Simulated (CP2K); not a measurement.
**C3H5NS (SMILES C#CSCN) at RM1**

Aim: the vertical ionisation energy of C3H5NS at RM1, from 2 runs. 

Program for the calculation: CP2K 2026.2.

4 further runs of the same task are left out: 3 that didn't finish, 1 set aside as unsound or not needed.

## (1) The molecule

The species is C3H5NS (10 atoms), meant as a singlet with charge 0. SMILES: `C#CSCN`. The coordinates come from a GFN2-xTB relaxation. This is one conformer, not always the lowest.

Bond lengths: C1–C2 1.202 Å, C2–S3 1.686 Å, S3–C4 1.891 Å, C4–N5 1.408 Å, C1–H6 1.049 Å, C4–H7 1.089 Å, C4–H8 1.089 Å, N5–H9 1.014 Å, N5–H10 1.013 Å. Some angles: C1–C2–S3 177.9°, C2–S3–C4 97.3°, S3–C4–N5 115.7°, C2–C1–H6 178.1°, S3–C4–H7 103.4°, S3–C4–H8 105.6°, N5–C4–H7 110.9°, N5–C4–H8 110.4°, C4–N5–H9 112.1°, C4–N5–H10 112.7°.

## (2) Energy and gradient at RM1

Contents of mol.inp:

```
&GLOBAL
  PROJECT mol
  RUN_TYPE ENERGY_FORCE
  PRINT_LEVEL MEDIUM
&END GLOBAL

&FORCE_EVAL
  METHOD QS
  &DFT
    ! Quickstep
    &QS
      METHOD RM1
      EPS_DEFAULT 1.0E-10
      &SE
        &COULOMB
          CUTOFF [angstrom] 50
          RC_RANGE [angstrom] 0
        &END COULOMB
        &EXCHANGE
          CUTOFF [angstrom] 50
          RC_RANGE [angstrom] 0
        &END EXCHANGE
      &END SE
    &END QS
    ! cluster boundary conditions
    &POISSON
      PERIODIC NONE
      POISSON_SOLVER ANALYTIC
    &END POISSON
    ! self-consistent field
    &SCF
      SCF_GUESS ATOMIC
      EPS_SCF 1.0E-07
      MAX_SCF 80
      ADDED_MOS 2
      &DIAGONALIZATION
        ALGORITHM STANDARD
      &END DIAGONALIZATION
      &MIXING
        METHOD DIRECT_P_MIXING
        ALPHA 0.4
      &END MIXING
    &END SCF
    ! extra output
    &PRINT
      &MOMENTS
        PERIODIC F
        REFERENCE COM
        MAX_MOMENT 1
      &END MOMENTS
      &MO ON
        ENERGIES T
        OCCUPATION_NUMBERS T
        NDIGITS 6
        &EACH
          QS_SCF 0
        &END EACH
        ADD_LAST NUMERIC
      &END MO
      &HIRSHFELD OFF
      &END HIRSHFELD
    &END PRINT
  &END DFT
  ! structure
  &SUBSYS
    ! box in angstrom
    &CELL
      ABC 14.6 14.8 17.1
      PERIODIC NONE
    &END CELL
    &COORD
      C     -0.697110    -0.058590     2.337020
      C     -0.069590    -0.630970     1.487010
      S      0.825890    -1.378220     0.270020
      C      0.095100    -0.420790    -1.187830
      N      0.315470     0.969650    -1.176050
      H     -1.257610     0.409820     3.089520
      H      0.567320    -0.881430    -2.054730
      H     -0.972800    -0.636140    -1.175070
      H     -0.104980     1.415940    -0.368460
      H      1.298310     1.210740    -1.221440
    &END COORD
    &TOPOLOGY
      &CENTER_COORDINATES
      &END CENTER_COORDINATES
    &END TOPOLOGY
  &END SUBSYS
  ! extra output
  &PRINT
    &FORCES ON
    &END FORCES
  &END PRINT
&END FORCE_EVAL
```

Run with:

```
OMP_NUM_THREADS=1 cp2k.psmp -i mol.inp -o mol.out
```

The program printed:

```text
CP2K| version string:                                       CP2K version 2026.2
[...]
 GLOBAL| Method name                                                        CP2K
[...]
 GLOBAL| Run type                                                   ENERGY_FORCE
[...]
                             - Atoms:                                         10
[...]
                             - Spherical basis functions:                     25
[...]
 Number of electrons:                                                         28
[...]
     1 P_Mix/Diag. 0.40E+00    0.0     0.83969283       -23.7380194173 -2.37E+01
[...]
    21 DIIS/Diag.  0.43E-07    0.0     0.00000009       -30.9828660578  9.24E-14
  *** SCF run converged in    21 steps ***
  Core-core repulsion energy [eV]:                           1924.46825584049111
  Core Hamiltonian energy [eV]:                             -1333.83910344198716
  Two-electron integral energy [eV]:                        -2867.43162734899170
  Electronic energy [eV]:                                   -2767.55491711648301
  Total energy [eV]:                                         -843.08666127599167
  Atomic reference energy [eV]:                               845.18697327355414
  Heat of formation [kcal/mol]:                                48.43434911914557
[...]
 SE_DIPOLE| Moment [Debye]          0.35162552      -1.14206535       0.13968566
 SE_DIPOLE| Derivative [a.u.]       0.00000000       0.00000000       0.00000000
 ENERGY| Total FORCE_EVAL ( QS ) energy [hartree]            -30.982866057834137
 FORCES| Atomic forces [hartree/bohr]
 FORCES|   Atom     x               y               z               |f|
 FORCES|      1  2.24414415E-02 -2.36113229E-02 -2.96533238E-02   4.40503403E-02
 FORCES|      2 -4.45106969E-03  8.71348189E-03  6.07906722E-03   1.15191947E-02
 FORCES|      3 -1.84538050E-02  1.65721831E-02  1.84758690E-02   3.09279470E-02
 FORCES|      4  4.13393142E-03 -1.19971373E-02  1.04076715E-02   1.64115909E-02
 FORCES|      5  6.17866233E-03  1.09812367E-02  8.29235624E-03   1.50839849E-02
 FORCES|      6 -1.17811457E-03  1.87433720E-03  2.18815245E-03   3.11273273E-03
 FORCES|      7  3.55750512E-03 -7.85297189E-03 -9.86940606E-03   1.31045865E-02
 FORCES|      8 -1.20051910E-02 -4.53392352E-03 -2.77777635E-03   1.31300082E-02
 FORCES|      9 -2.67363129E-03  5.61344599E-03 -3.08337129E-04   6.22528328E-03
 FORCES|     10  2.45027118E-03  4.24067062E-03 -2.83427307E-03   5.65864118E-03
 FORCES| Sum     5.27355937E-16  5.55111512E-17  5.55111512E-16
 FORCES| Total atomic force                                       7.67681290E-16
[...]
```

Wall time 0.88 s (1 thread of Intel Xeon 6975P-C (Granite Rapids), shared host); peak memory 0.18 GiB.

## (3) The doublet cation, same level

mol.inp, as its differences from that of step 2:

```diff
@@ -1,11 +1,7 @@
-&GLOBAL
-  PROJECT mol
-  RUN_TYPE ENERGY_FORCE
-  PRINT_LEVEL MEDIUM
-&END GLOBAL
-
 &FORCE_EVAL
-  METHOD QS
+  METHOD QUICKSTEP
   &DFT
-    ! Quickstep
+    CHARGE 1
+    MULTIPLICITY 2
+    UKS T
     &QS
@@ -24,3 +20,2 @@
     &END QS
-    ! cluster boundary conditions
     &POISSON
@@ -29,3 +24,2 @@
     &END POISSON
-    ! self-consistent field
     &SCF
@@ -33,4 +27,4 @@
       EPS_SCF 1.0E-07
-      MAX_SCF 80
-      ADDED_MOS 2
+      MAX_SCF 100
+      ADDED_MOS 4
       &DIAGONALIZATION
@@ -43,3 +37,2 @@
     &END SCF
-    ! extra output
     &PRINT
@@ -63,7 +56,5 @@
   &END DFT
-  ! structure
   &SUBSYS
-    ! box in angstrom
     &CELL
-      ABC 14.6 14.8 17.1
+      ABC [angstrom] 14.6 14.8 17.1
       PERIODIC NONE
@@ -87,3 +78,2 @@
   &END SUBSYS
-  ! extra output
   &PRINT
@@ -93 +83,7 @@
 &END FORCE_EVAL
+
+&GLOBAL
+  PROJECT_NAME mol
+  RUN_TYPE ENERGY_FORCE
+  PRINT_LEVEL MEDIUM
+&END GLOBAL
```

Run with:

```
OMP_NUM_THREADS=1 cp2k.psmp -i mol.inp -o mol.out
```

The program printed:

```text
CP2K| version string:                                       CP2K version 2026.2
[...]
 GLOBAL| Method name                                                        CP2K
[...]
 GLOBAL| Run type                                                   ENERGY_FORCE
[...]
                             - Atoms:                                         10
[...]
                             - Spherical basis functions:                     25
[...]
 Number of electrons:                                                         14
[...]
     1 P_Mix/Diag. 0.40E+00    0.0     0.40863211       -23.3198145651 -2.33E+01
[...]
    33 DIIS/Diag.  0.11E-06    0.0     0.00000010       -30.6725614369 -1.14E-12
  *** SCF run converged in    33 steps ***
  Core-core repulsion energy [eV]:                           1924.46825584049111
  Core Hamiltonian energy [eV]:                             -1292.69996518320022
  Two-electron integral energy [eV]:                        -2932.82226756093269
  Electronic energy [eV]:                                   -2759.11109896366679
  Total energy [eV]:                                         -834.64284312317534
  Atomic reference energy [eV]:                               845.18697327355414
  Heat of formation [kcal/mol]:                               243.15343694358106
[...]
 SE_DIPOLE| Moment [Debye]         -0.13096602       0.22519498      -1.51242244
 SE_DIPOLE| Derivative [a.u.]       0.00000000       0.00000000       0.00000000
 ENERGY| Total FORCE_EVAL ( QS ) energy [hartree]            -30.672561436895869
 FORCES| Atomic forces [hartree/bohr]
 FORCES|   Atom     x               y               z               |f|
 FORCES|      1  1.38324376E-02 -1.80077654E-02 -1.66641464E-02   2.81657544E-02
 FORCES|      2  3.01888444E-02 -1.76447528E-02 -4.04020367E-02   5.34324639E-02
 FORCES|      3 -3.88635311E-02  2.73023112E-02  5.36001571E-02   7.16154110E-02
 FORCES|      4  7.12183469E-03  1.00199777E-02  5.49344581E-03   1.34647105E-02
 FORCES|      5  8.96641798E-03 -1.03953486E-02  1.95303430E-02   2.38724574E-02
 FORCES|      6 -5.78645576E-03  6.12972297E-03  8.47862996E-03   1.19559082E-02
 FORCES|      7  4.01114042E-03 -8.88514119E-03 -1.38921076E-02   1.69713180E-02
 FORCES|      8 -1.52559848E-02 -6.22963834E-03 -3.22731710E-03   1.67919339E-02
 FORCES|      9 -7.31794541E-03  9.77233974E-03 -3.72553330E-03   1.27644251E-02
 FORCES|     10  3.10324208E-03  7.93829480E-03 -9.19143478E-03   1.25351150E-02
 FORCES| Sum    -2.77555756E-17 -8.60422844E-16  1.44328993E-15
 FORCES| Total atomic force                                       1.68053077E-15
[...]
```

Run time: 0.92 s. Hardware: 1 thread of Intel Xeon 6975P-C (Granite Rapids), shared host; peak memory 0.18 GiB.

## (4) Outcome

Level: RM1.

```
                                                 quantity           value
                             singlet C3H5NS: total energy    -30.98287 Eh
                            singlet C3H5NS: dipole moment          1.20 D
                              singlet C3H5NS: HOMO energy        -8.95 eV
                              singlet C3H5NS: LUMO energy         0.62 eV
                            singlet C3H5NS: HOMO–LUMO gap         9.57 eV
singlet C3H5NS: heat of formation at this unrelaxed shape   48.4 kcal/mol
                 singlet C3H5NS: largest force on an atom      2.265 eV/Å
                             doublet cation: total energy    -30.67256 Eh
       doublet cation: HOMO energy (highest over α and β)       -14.46 eV
        doublet cation: LUMO energy (lowest over α and β)        -7.88 eV
doublet cation: heat of formation at this unrelaxed shape  243.2 kcal/mol
                 doublet cation: largest force on an atom      3.683 eV/Å
       vertical ionisation energy (to the doublet cation)        8.444 eV
```

**Reading.** Removing an electron at fixed nuclei costs 8.44 eV (815 kJ/mol). The largest force (singlet C3H5NS) is 2.27 eV/Å: the shape isn't a stationary point for this species at this level.
